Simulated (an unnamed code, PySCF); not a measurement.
System: CH$_{2}$N (charge 0, doublet). It need not be the lowest isomer of its formula. 
Structure (B3LYP-D3(BJ)/def2-TZVP (unnamed code) minimum search):
```xyz
4

N      0.6782     0.2132     0.1933
C     -0.4611    -0.1449    -0.1314
H     -0.6437    -1.1146    -0.6137
H     -1.3376     0.4917     0.0492
```
Charge 0, spin multiplicity 2.

Wanted: atomisation energy (electronic, to ground-state atoms), in kcal/mol. Cores are frozen in the correlated levels unless marked. UHF or UKS for open shells. Spin-orbit coupling is left out. Non-relativistic. The coupled-cluster limit lacks core correlation, which all-electron functionals hold. CBS(X,Y): correlation extrapolated as X^-3; Hartree-Fock from the larger set. The bracket is a focal-point correction in the basis named.

```
level                                                                 program  atomisation energy (kcal/mol)  minus last row
-------------------------------------------------------------  --------------  -----------------------------  --------------
PBE/def2-TZVPD                                                        unnamed                          359.3            17.9
PBE-D3(BJ)/def2-TZVPD                                         unnamed + dftd3                          360.1            18.7
M06-L/def2-TZVPD                                                        PySCF                          344.7             3.3
r2SCAN/def2-TZVPD                                                     unnamed                          345.2             3.8
PBE0/def2-QZVPP                                                       unnamed                          347.1             5.7
TPSSh-D4/def2-TZVPD                                             PySCF + dftd4                          347.7             6.3
r2SCAN0-D4/def2-TZVPD                                         unnamed + dftd4                          336.2            -5.2
LC-wPBE-D4/def2-TZVPD                                         unnamed + dftd4                          345.0             3.6
B2GP-PLYP-D3(BJ)/def2-TZVPD                                   unnamed + dftd3                          338.9            -2.5
B2PLYP-D4/def2-TZVPD                                          unnamed + dftd4                          342.5             1.1
MP2/6-31G*                                                            unnamed                          303.6           -37.8
MP2/def2-SVPD                                                         unnamed                          320.9           -20.5
RI-MP2/CBS(def2-TZVPPD,def2-QZVPPD)                                   unnamed                          337.0            -4.4
SCS-MP2/6-31G                                                         unnamed                          274.5           -66.9
SCS-MP2/def2-SVP                                                      unnamed                          316.5           -24.9
CCSD/STO-3G                                                           unnamed                          310.0           -31.4
CCSD/def2-SVP                                                         unnamed                          318.2           -23.2
CCSD(T)/aug-cc-pVDZ                                                   unnamed                          314.3           -27.1
RI-MP2/CBS(cc-pVTZ,cc-pVQZ)+[CCSD(T)-MP2]/cc-pVTZ                     unnamed                          341.6             0.2
RI-MP2/CBS(def2-TZVPPD,def2-QZVPPD)+[CCSD(T)-MP2]/def2-QZVPPD         unnamed                          341.2            -0.2
CCSD(T)/CBS(def2-TZVPPD,def2-QZVPPD)                                  unnamed                          341.4             0.0
```

The UHF reference is spin-contaminated (<S^2> 0.18 over the pure value in the largest basis).
